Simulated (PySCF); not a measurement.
# OH− (hydroxide): NEVPT2(8,5)/6-31G(d) (spherical functions)

Aim: the vertical ionisation energy of OH− (hydroxide) at NEVPT2(8,5)/6-31G* (spherical functions), from 2 runs. The job is set up through a Python script.

Program for the calculation: PySCF 2.14.0.

7 further runs of the same task are left out: 7 set aside as unsound or not needed.

**1. The structure to begin with**

The species is OH− (2 atoms), meant as a singlet with charge -1. As SMILES, `[OH-]`. The shape is that of a PBE0-D4/def2-TZVPD optimisation.

Bond lengths: O1–H2 0.964 Å.

**2. The energy at NEVPT2(8,5)/6-31G(d) (spherical functions)**

run.py

```python
import numpy
from pyscf import gto, scf, mp, mcscf, mrpt

mol = gto.M(
    atom='''
O      0.778189    -0.249066     0.401567
H     -0.778189     0.249066    -0.401567
''',
    max_memory=1860,
    charge=-1,
    basis='6-31g*',
    verbose=3,
    unit='bohr',
)

myscf = mol.RHF()
myscf.conv_tol = 1e-10
myscf.kernel()
if not myscf.converged:
    myscf = myscf.newton().run(myscf.mo_coeff, myscf.mo_occ)

pt = mp.MP2(scf.addons.convert_to_uhf(myscf)).run()
noons, natorbs = mcscf.addons.make_natural_orbitals(pt)
print('natural occupations', numpy.round(noons[:40], 4))
cas = mcscf.CASSCF(myscf, 5, 8)
cas.fix_spin_(ss=0.0)
cas.natorb = True
cas.kernel(natorbs)
e_pt2 = mrpt.NEVPT(cas).kernel()
energy = cas.e_tot + e_pt2
print('E = %.10f Eh' % energy)
```

Started as:

```
OMP_NUM_THREADS=1 python run.py
```

The log of the run:

```text
converged SCF energy = -75.3243059461853
E(UMP2) = -75.5104764826509  E_corr = -0.186170536465593
E(SCS-UMP2) = -75.504795201619  E_corr = -0.180489255433717
natural occupations [1.9999e+00 1.9872e+00 1.9728e+00 1.9728e+00 1.9674e+00 2.6500e-02
 1.9000e-02 1.9000e-02 1.0200e-02 5.4000e-03 4.5000e-03 4.5000e-03
 4.4000e-03 4.4000e-03 1.0000e-03 8.0000e-04]
CASSCF energy = -75.3483854411712
CASCI E = -75.3483854411712  E(CI) = -19.6431639693299  S^2 = 0.0000000
Sr    (-1)',   E = -0.04160647084502
Si    (+1)',   E = -0.00000000000145
Sijrs (0)  ,   E = -0.00020711739419
Sijr  (+1) ,   E = -0.00004773542477
Srsi  (-1) ,   E = -0.00094297387186
Srs   (-2) ,   E = -0.10430131784800
Sij   (+2) ,   E = -0.00003141176695
Sir   (0)' ,   E = -0.00032178307201
Nevpt2 Energy = -0.147458810224249
E = -75.4958442514 Eh
```

Wall time 1.2 s (1 thread of Arm Neoverse V1, shared host); peak memory 0.12 GiB.

**3. Doublet neutral OH**

job.py

```python
import numpy
from pyscf import gto, scf, mp, mcscf, mrpt

system = gto.M(
    atom='O 0.411800 -0.131800 0.212500; H -0.411800 0.131800 -0.212500',
    verbose=3,
    basis='6-31g*',
    spin=1,
    max_memory=1860,
    charge=0,
)

mf = scf.ROHF(system)
mf.conv_tol = 1e-10
mf.kernel()
if not mf.converged:
    mf = mf.newton().run(mf.mo_coeff, mf.mo_occ)

pt = mp.MP2(scf.addons.convert_to_uhf(mf)).run()
noons, natorbs = mcscf.addons.make_natural_orbitals(pt)
print('natural occupations', numpy.round(noons[:40], 4))
cas = mcscf.CASSCF(mf, 5, 7)
cas.fix_spin_(ss=0.75)
cas.natorb = True
cas.kernel(natorbs)
e_pt2 = mrpt.NEVPT(cas).kernel()
e_final = cas.e_tot + e_pt2
print('E(%s) = %.9f' % ('NEVPT2', e_final))
```

Started as:

```
OMP_NUM_THREADS=1 python job.py
```

The log of the run:

```text
converged SCF energy = -75.3771312858038
E(UMP2) = -75.5172082677117  E_corr = -0.140076981907863
E(SCS-UMP2) = -75.5152654380437  E_corr = -0.138134152239839
natural occupations [1.9999e+00 1.9871e+00 1.9776e+00 1.9734e+00 9.9370e-01 2.0400e-02
 1.4600e-02 8.0000e-03 6.5000e-03 4.2000e-03 3.8000e-03 3.5000e-03
 3.1000e-03 3.0000e-03 7.0000e-04 4.0000e-04]
CASSCF energy = -75.4023220771844
CASCI E = -75.4023220771844  E(CI) = -19.6361790026147  S^2 = 0.7500000
Sr    (-1)',   E = -0.04542829321048
Si    (+1)',   E = -0.00000665952837
Sijrs (0)  ,   E = -0.00016626898983
Sijr  (+1) ,   E = -0.00007171396342
Srsi  (-1) ,   E = -0.00069999534813
Srs   (-2) ,   E = -0.06523278946220
Sij   (+2) ,   E = -0.00003390798142
Sir   (0)' ,   E = -0.00045921095771
Nevpt2 Energy = -0.112098839441552
E(NEVPT2) = -75.514420917
```

Wall time 1.3 s (1 thread of Arm Neoverse V1, shared host); peak memory 0.12 GiB.

**4. Results**

Level: NEVPT2(8,5)/6-31G* (spherical functions).

| quantity | value |
| --- | --- |
| singlet OH−: total energy | -75.49584 Eh |
| singlet OH−: HOMO energy (Hartree–Fock orbitals) | -0.96 eV |
| singlet OH−: LUMO energy (Hartree–Fock orbitals) | 15.42 eV |
| singlet OH−: HOMO–LUMO gap (to an unbound level, set by the basis) | 16.38 eV |
| doublet neutral OH: total energy | -75.51442 Eh |
| doublet neutral OH: dipole moment (Hartree–Fock density) | 1.89 D |
| vertical detachment energy (to the doublet neutral) | -0.505 eV |

The species is unbound against losing an electron at this level, by 0.51 eV (−48.8 kJ/mol); missing correlation or diffuse functions can give that sign where the real anion is bound.
